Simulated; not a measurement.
Born–Oppenheimer molecular dynamics of BH₄NO (7 atoms, charge 0, multiplicity 1). It starts from a relaxed structure.

Computed with RKS BHLYP-D4/def2-mTZVP.

* ensemble: NVE (velocity Verlet)
* time step: 1 fs
* steps asked: 166
* starting velocities drawn for: 1000 K
* masses: H 2.014 u
* seed: 235105

Frames 10 fs apart, positions in Å, forces in eV/Å.

Velocities at 20.0 fs (Å/ps):

```
B -1.68 -3.52 3.08
O -0.28 3.12 -5.82
H 14.56 -3.33 0.10
N -0.49 -0.53 4.90
H 11.08 -6.02 11.16
H -11.73 4.54 -13.49
H 0.74 2.64 -2.13
```

```xyz
7
Properties=species:S:1:pos:R:3:forces:R:3 time_fs=20.0 energy_less_start_eV=0.506 T=244
B 0.048 0.071 -0.039 -3.58 1.08 0.61
O 0.011 -0.539 1.156 -1.56 -0.03 3.76
H -0.675 -0.257 1.850 1.78 -0.76 -2.41
N 1.213 0.026 -0.672 4.66 -0.34 -3.06
H 1.958 -0.408 -0.122 -0.41 0.29 -0.68
H 1.536 0.241 -1.653 -1.17 -0.26 2.17
H -0.953 0.619 -0.400 0.28 0.02 -0.39
7
Properties=species:S:1:pos:R:3:forces:R:3 time_fs=30.0 energy_less_start_eV=0.377 T=434
B -0.027 0.083 -0.037 2.69 -0.19 -0.48
O 0.022 -0.541 1.158 -2.54 0.62 3.20
H -0.662 -0.266 1.857 1.69 -0.87 -2.14
N 1.274 0.011 -0.657 -3.20 1.14 -0.98
H 2.022 -0.415 -0.185 0.81 -0.43 0.04
H 1.345 0.278 -1.626 0.71 -0.25 0.43
H -0.941 0.660 -0.503 -0.16 -0.02 -0.06
7
Properties=species:S:1:pos:R:3:forces:R:3 time_fs=40.0 energy_less_start_eV=0.322 T=520
B 0.031 0.090 -0.048 -0.54 -0.84 1.88
O 0.006 -0.547 1.219 -1.66 1.36 -0.29
H -0.771 -0.322 1.784 1.23 -0.43 -1.13
N 1.247 0.021 -0.673 -1.07 0.44 0.08
H 2.048 -0.412 -0.380 1.76 -1.31 1.54
H 1.385 0.290 -1.576 -0.04 1.06 -2.60
H -0.897 0.640 -0.596 0.33 -0.29 0.52
7
Properties=species:S:1:pos:R:3:forces:R:3 time_fs=50.0 energy_less_start_eV=0.224 T=662
B 0.088 0.039 0.049 0.19 1.30 -3.48
O -0.035 -0.509 1.238 1.12 -0.97 1.43
H -0.884 -0.411 1.623 -0.76 0.07 0.33
N 1.263 0.036 -0.752 -0.44 -1.56 3.59
H 2.038 -0.486 -0.366 0.17 0.40 -0.71
H 1.349 0.412 -1.639 0.18 0.53 -1.39
H -0.824 0.549 -0.507 -0.46 0.22 0.23
7
Properties=species:S:1:pos:R:3:forces:R:3 time_fs=60.0 energy_less_start_eV=0.423 T=369
B 0.115 0.050 -0.012 -1.12 -0.75 2.60
O -0.059 -0.498 1.305 4.01 0.47 -2.87
H -0.950 -0.495 1.455 -3.18 0.00 0.94
N 1.276 0.015 -0.758 2.04 -0.93 0.24
H 2.177 -0.494 -0.501 -2.24 1.32 -0.55
H 1.296 0.502 -1.640 0.25 -0.34 0.32
H -0.898 0.554 -0.367 0.25 0.23 -0.68
7
Properties=species:S:1:pos:R:3:forces:R:3 time_fs=70.0 energy_less_start_eV=0.399 T=405
B 0.088 0.033 0.042 0.59 0.87 -1.38
O -0.051 -0.477 1.282 3.20 -0.19 -0.64
H -0.937 -0.575 1.425 -3.31 -0.32 1.16
N 1.271 -0.010 -0.740 1.56 0.31 -1.22
H 2.229 -0.425 -0.630 -2.09 0.48 0.63
H 1.308 0.529 -1.622 -0.47 -0.68 1.23
H -0.856 0.631 -0.460 0.52 -0.46 0.22
7
Properties=species:S:1:pos:R:3:forces:R:3 time_fs=80.0 energy_less_start_eV=0.253 T=614
B 0.110 0.064 0.011 -0.66 -0.60 1.02
O -0.043 -0.486 1.258 1.74 -0.05 -0.63
H -0.899 -0.627 1.598 -1.18 0.15 0.20
N 1.255 -0.013 -0.734 -0.52 0.84 -0.76
H 2.090 -0.435 -0.442 1.12 -0.28 -0.07
H 1.209 0.539 -1.584 0.85 -0.67 0.46
H -0.725 0.613 -0.545 -1.34 0.62 -0.21
7
Properties=species:S:1:pos:R:3:forces:R:3 time_fs=90.0 energy_less_start_eV=0.202 T=706
B 0.049 0.095 -0.008 -0.06 -0.30 -0.10
O -0.007 -0.518 1.241 -1.10 0.44 -0.30
H -0.874 -0.534 1.695 1.15 0.21 -0.83
N 1.263 -0.013 -0.723 -3.65 1.58 -0.59
H 2.031 -0.409 -0.351 2.92 -1.51 1.32
H 1.396 0.442 -1.595 0.09 0.08 -0.23
H -0.890 0.677 -0.561 0.66 -0.51 0.73
7
Properties=species:S:1:pos:R:3:forces:R:3 time_fs=100.0 energy_less_start_eV=0.312 T=533
B -0.012 0.088 -0.006 2.35 0.06 -1.45
O 0.028 -0.529 1.184 -2.85 0.23 2.46
H -0.826 -0.352 1.696 2.29 -0.67 -1.18
N 1.249 0.003 -0.704 -1.26 0.17 0.51
H 2.022 -0.417 -0.252 0.26 -0.51 0.77
H 1.583 0.318 -1.577 -0.69 0.57 -0.75
H -0.977 0.646 -0.373 -0.11 0.15 -0.36
7
Properties=species:S:1:pos:R:3:forces:R:3 time_fs=110.0 energy_less_start_eV=0.502 T=247
B 0.037 0.084 -0.066 -2.16 -0.04 2.23
O 0.033 -0.543 1.166 -2.28 0.81 2.04
H -0.747 -0.256 1.753 2.21 -0.98 -1.80
N 1.228 0.022 -0.678 2.58 -1.05 0.30
H 1.911 -0.482 -0.049 -0.73 1.08 -2.00
H 1.466 0.309 -1.602 0.38 -0.13 0.10
H -0.981 0.616 -0.318 0.01 0.31 -0.87
7
Properties=species:S:1:pos:R:3:forces:R:3 time_fs=120.0 energy_less_start_eV=0.378 T=436
B -0.006 0.081 -0.011 0.64 0.89 -2.17
O 0.026 -0.551 1.173 -2.27 0.61 2.53
H -0.697 -0.266 1.799 1.42 -0.83 -1.35
N 1.242 0.035 -0.676 1.56 -1.37 1.09
H 2.028 -0.509 -0.176 -1.97 1.47 -1.49
H 1.455 0.279 -1.629 -0.20 -0.04 0.41
H -0.952 0.681 -0.574 0.82 -0.72 0.97
7
Properties=species:S:1:pos:R:3:forces:R:3 time_fs=130.0 energy_less_start_eV=0.258 T=608
B 0.029 0.095 -0.040 1.15 -1.69 2.43
O -0.015 -0.545 1.215 -0.21 0.74 -0.71
H -0.725 -0.370 1.836 0.09 0.07 -0.67
N 1.250 0.032 -0.673 1.22 -0.16 -1.10
H 2.090 -0.448 -0.414 -0.33 -0.17 0.86
H 1.381 0.290 -1.623 -0.46 0.46 -0.41
H -0.817 0.607 -0.582 -1.46 0.75 -0.41
```

Of the whole run (166 fs, mean temperature of the second half 500 K): The conserved energy stayed within 2.9 meV per atom of its start (net change 2 meV per atom), so the integration is sound. The temperature averaged 0.50 of the 1000 K drawn at the start: a run that starts near a minimum puts about half its kinetic energy into the potential. A run of 0.17 ps of so small a system gives no equilibrium averages.

The run took 5.2 min on 1 thread of Arm Neoverse V1 (shared host), peak memory 0.12 GiB.
